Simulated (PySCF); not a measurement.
## Calibrating a computed vertical ionisation energy

Level of theory: ωB97X-D3(BJ)/ma-def2-TZVP single points in PySCF, grid level 2; every species was optimised with PBE0-D3(BJ)/def2-SVP. ωB97X-D3(BJ) is ωB97X-V with D3(BJ) in place of VV10.

| molecule | computed / eV | measured / eV |
| --- | --- | --- |
| `CN=P(C)(C)C` (C4H12NP) | 7.58 | 7.67 |
| N,N-dimethylthioformamide, `CN(C)C=S` (C3H7NS) | 8.25 | ? |
| oxazole, `c1cocn1` (C3H3NO) | 9.69 | 10.15 |
| oxetane, `C1COC1` (C3H6O) | 9.76 | 9.68 |
| isobutyraldehyde, `CC(C)C=O` (C4H8O) | 9.84 | 9.82 |
| methanol, `CO` (CH4O) | 11.01 | 10.95 |

Problem. Fit a straight line to the complete rows and predict the measured value of N,N-dimethylthioformamide, `CN(C)C=S` (C3H7NS).

Solution. measured = 0.441 + 0.9621·computed (5 points, rms 0.20 eV, correlation 0.984). At 8.25 this gives 8.38 eV; the measured value is 8.20 eV, so the fit is off by 0.18.

Measured values: NIST Chemistry WebBook, evaluated or the median of agreeing entries.

oxazole: the gap is larger than usual, and may come from another state, site, conformer or species, from an onset or band maximum that doesn't mark the energy named, from the functional or basis, or from an outlying measurement.

(N,N-dimethylthioformamide) Run with `OMP_NUM_THREADS=1 python redox_run.py task.json out` on 1 thread of Arm Neoverse N1, a shared host. Structures, frequencies and single points: 24 min of wall time.
